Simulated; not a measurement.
C (rhombohedral graphite: flat honeycomb layers in ABC stacking, relaxed from an A7-type start, R-3m, No. 166, 2 atoms in the primitive cell; a and c on hexagonal axes, three layers per c): properties by level of theory

| level (code) | lattice constant a (Å) | lattice parameter c (Å) |
|---|---|---|
| PBE | 2.467 | ___ |
| PBE-D3(BJ) | 2.465 | 10.126 |
| r²SCAN | ___ | 10.604 |

Complete the blanks.


- PBE, lattice parameter c (Å): 13.065
- r²SCAN, lattice constant a (Å): 2.456

The program's density-functional and Hartree–Fock values are scalar-relativistic unless marked +SOC, with PAW data made under PBE.

Static lattice: no zero-point or thermal effects.

PBE without a dispersion term barely binds the layers, so its c is far too long and only loosely determined.
